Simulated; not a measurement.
Input file:

```yaml
crystal:
  periodic: [false, false, false]
  atoms:
    - {symbol: Al, position_ang: [0.000000, 0.000000, 0.127073]}
    - {symbol: S, position_ang: [0.000000, 0.000000, -1.647862]}
    - {symbol: H, position_ang: [0.000000, 0.000000, 1.520789]}
basis:
  gaussian: {orbitals: 6-31G, point_charges: [{charge: -1.00, position_ang: [3.485, 0.803, -0.472]}]}
correlation: {active_space: {window: {electrons: 8, orbitals: 5}}}
scf: {lower_state_search: off}
output: {forces: true}
```

```sh
$ dft run in.yaml --threads 1 --pin off --events-out ev --progress --plain --max-ram 2393MiB
```

Output:

```
these checks for a lower state are left out or cut short: stability, starts, cluster_reference, orbital_swaps, neighbouring_geometries, increment
313 factors; integrals over basis functions are off by at most 1.0e-4 eV
mean field evaluation 1: about -17411.1720 eV, gradient 2.0e1 eV
mean field evaluation 2: about -17411.1782 eV, gradient 2.0e1 eV
mean field evaluation 4: about -17412.9579 eV, gradient 1.2e0 eV
mean field evaluation 8: about -17412.9734 eV, gradient 1.7e-3 eV
mean field -17412.97338145 eV, -639.9149688309 hartree, gradient 9.8e-6 eV, S^2 0.000000; 0 other end points of the search recorded, 0 dependent functions left out
reference -17412.97338145 eV, -639.9149688309 hartree; 15, 15 occupied and 13, 13 virtual orbitals, 313 factors
state -17413.27053666 eV, -639.9258890835 hartree
the calculation of the forces begins
Total energy: -17413.27053666 eV, -639.9258890835 hartree
Atom 0 at     0.000000     0.000000     0.127073 Å, force     0.894497     0.206107     8.631358 eV/Å
Atom 1 at     0.000000     0.000000    -1.647862 Å, force    -0.539935    -0.124410   -12.764604 eV/Å
Atom 2 at     0.000000     0.000000     1.520789 Å, force    -0.042340    -0.009756     3.821515 eV/Å
Dipole moment:     0.268366     0.061836     0.895992 e Å
Checks for a lower state left out: stability, starts, cluster_reference, orbital_swaps, neighbouring_geometries, increment
```

Natural occupations: 1.9998 1.9996 1.9990 1.9735 0.0281.

Forces (eV/Å):
```
Al    0.894   0.206   8.631
S    -0.540  -0.124 -12.765
H    -0.042  -0.010   3.822
```

Ran on 1 thread of Intel Xeon, shared host: 0.36 s wall, 0.09 GiB peak host memory.
